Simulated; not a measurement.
Job for the program: R-PBE/def2-TZVPPD on ethylamine (SMILES CCN) with ghost functions, monomers drawn apart or pushed together. Files ending in .json are basis or fitting sets from the Basis Set Exchange.

Input:
```yaml
crystal:
  periodic: [false, false, false]
  atoms:
    - {symbol: C, position_ang: [1.24879992, 0.49067687, 0.01617415]}
    - {symbol: C, position_ang: [-0.25806237, 0.31018133, -0.05882393]}
    - {symbol: N, position_ang: [-0.69058415, -0.77892282, 0.83865741]}
    - {symbol: H, position_ang: [1.56612525, 1.31842611, -0.61915998]}
    - {symbol: H, position_ang: [1.55863554, 0.69694748, 1.04084890]}
    - {symbol: H, position_ang: [1.76829753, -0.40864242, -0.32500417]}
    - {symbol: H, position_ang: [-0.56765775, 0.12930557, -1.09428549]}
    - {symbol: H, position_ang: [-0.75852119, 1.22005284, 0.27710873]}
    - {symbol: H, position_ang: [-1.69413102, -0.91648854, 0.78882472]}
    - {symbol: H, position_ang: [-0.25400431, -1.65553009, 0.57155435]}
basis:
  gaussian:
    orbitals: def2-TZVPPD.json
    ghost_atoms:
      - {symbol: F, position_ang: [-0.01920414, -0.05297032, 4.51322105]}
      - {symbol: H, position_ang: [-0.30413058, -0.38199312, 3.64157212]}
hamiltonian:
  xc: {name: PBE}
scf: {lower_state_search: off}
```

Program output:

```
WARN dft: RAYON_NUM_THREADS=1 ignored (pool sized by the plan → 1); use --threads N
Functional definition: PBE
these checks for a lower state are left out or cut short: stability, starts, cluster_reference, orbital_swaps, neighbouring_geometries, increment
integrals: 0.17 GiB planned
1184 factors; their error is unknown
mean field: 1.51 GiB planned
mean field evaluation 1: about -3660.5958 eV, gradient 8.0e1 eV
mean field evaluation 2: about -3617.4190 eV, gradient 1.5e2 eV
mean field evaluation 4: about -3674.2846 eV, gradient 1.4e1 eV
mean field evaluation 8: about -3674.7258 eV, gradient 2.9e-1 eV
mean field evaluation 16: about -3674.6913 eV, gradient 7.2e-5 eV
mean field -3674.69127343 eV, -135.0424135033 hartree, gradient 1.1e-6 eV, S^2 0.000000; 0 other end points of the search recorded, 0 dependent functions left out
reference -3674.69132194 eV, -135.0424152861 hartree; 13, 13 occupied and 274, 274 virtual orbitals, 1184 factors
Total energy: -3674.69132194 eV, -135.0424152861 hartree
Checks for a lower state left out: stability, starts, cluster_reference, orbital_swaps, neighbouring_geometries, increment
```

The calculation finished and met its thresholds.

Cost: very roughly 2.4 core-seconds.
